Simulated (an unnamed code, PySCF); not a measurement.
Stepwise substitution at one centre (C Br-H). Gas-phase values, no solvent. Strings in code marks are SMILES.

Quantity: redistribution energy (mixed species minus the weighted end members), in kcal/mol.

Level 1: frozen-core CCSD(T)/cc-pVTZ // ωB97X-D3(BJ)/def2-TZVP (unnamed code)
Level 2: PBE-D3(BJ)/def2-TZVP // ωB97X-D3(BJ)/def2-TZVP (PySCF)
Level 3: ωB97X-D3(BJ)/def2-TZVP (PySCF)
Level 4: frozen-core MP2/cc-pVTZ // ωB97X-D3(BJ)/def2-TZVP (unnamed code)

| species | level 2 | level 3 | level 4 |
|---|---|---|---|
| 2 of 4 Br replaced by H: `BrCBr` | -4.61 | -4.15 | -3.03 |
| 1 of 4 Br replaced by H: `BrC(Br)Br` | -4.32 | -3.62 | -2.89 |

Question: What does level 1 give for each?

Answer: 
- 2 of 4 Br replaced by H: `BrCBr`: -5.18
- 1 of 4 Br replaced by H: `BrC(Br)Br`: -4.53
